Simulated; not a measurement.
Input:

Input:
```yaml
crystal:
  periodic: [false, false, false]
  atoms:
    - {symbol: O, position_ang: [-0.02110053, 1.07219571, -0.07455918]}
    - {symbol: H, position_ang: [-0.94565317, 1.39081582, 0.04769402]}
    - {symbol: Cl, position_ang: [0.03136922, -0.67222547, -0.00316626]}
    - {symbol: H, position_ang: [0.58118065, 1.45945141, 0.60260595]}
basis:
  gaussian:
    orbitals: def2-TZVPD
hamiltonian:
  xc: {name: B2GP-PLYP}
total_charge: 1
magnetization: {spin_polarized: false}
correlation: {electrons: outside_noble_gas}
```

Q: Which total energy does the run end on?

A: -536.01891 Eh (B2GP-PLYP/def2-TZVPD). The basis has 104 functions.

It need not be the lowest isomer of its formula.
